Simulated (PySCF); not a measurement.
**Core binding energy against partial charge**

Species: ethyl vinyl sulfide, C4H8S.
Atom-mapped SMILES: `[CH2:1]=[CH:2][S:3][CH2:4][CH3:5]`

Cartesian coordinates in Å at the PBE0-D3(BJ)/def2-SVP level; atoms count from 1:
```xyz
13
C4H8S angstrom
C      2.956    0.387   -0.323
C      1.709   -0.091   -0.253
S      0.261    0.854   -0.526
C     -1.021   -0.412   -0.278
C     -2.391    0.207   -0.473
H      3.166    1.433   -0.565
H      3.807   -0.271   -0.138
H      1.532   -1.145   -0.008
H     -0.919   -0.825    0.738
H     -0.855   -1.229   -0.998
H     -2.565    1.023    0.244
H     -3.177   -0.550   -0.324
H     -2.503    0.617   -1.488
```

Binding energies: delta-SCF UKS SCAN, pcX-2 on the ionised atom, pcseg-1 elsewhere, spin-free X2C in PySCF. Charges: PBE0/pcSseg-1 ground-state density, for the ionised atom.

```
atom                 environment  C 1s (eV)  Mulliken (e)  IAO (e)  Hirshfeld (e)  ESP (e)
  C1        terminal =CH2 carbon     289.75        -0.161   -0.341         -0.126   -0.579
  C2            alkene CH carbon     290.94        -0.337   -0.254         -0.067   -0.011
  C5               methyl carbon     290.98        -0.274   -0.411         -0.116   -0.269
  C4  sp3 carbon bound to sulfur     291.37        -0.404   -0.326         -0.066   +0.005
```

**Question.** How well does each charge scheme correlate with the binding energies over these sites?

**Answer.** ESP: r = 0.91, slope 2.3 eV per e; Hirshfeld: r = 0.74, slope 16.5 eV per e; IAO: r = 0.07, slope 0.7 eV per e; Mulliken: r = -0.94, slope -6.4 eV per e. ESP charges have the highest r, on only 4 points.

**Question.** The point-charge model writes a binding energy as kq + V + constant, with V the potential of the other atoms' charges at the site. What does it give with the IAO charges?

**Answer.** V = Σ 14.40 eV Å × q/r over all other atoms: +2.89 eV at C1, +1.25 eV at C2, +4.83 eV at C5, +3.18 eV at C4. Fitting binding energy − V to q gives k = 23.1 eV per e and leaves an rms residual of 0.39 eV, against 0.60 eV for the fit on q alone. The model has no term for differences in relaxation between sites.

Spin contamination (⟨S²⟩ against 0.75 for a pure doublet) is marked for C 1s of C2 (0.88), which makes this value less certain. Geometry: PBE0-D3(BJ)/def2-SVP, one conformer, isolated molecule.

Cost: of two timed runs behind this (inputs of 13 atoms), the shorter took 16 s of wall time and the longer 44 s, on one thread (processor not recorded). Of these: PBE0/pcSseg-1 NMR shielding, 16 s.
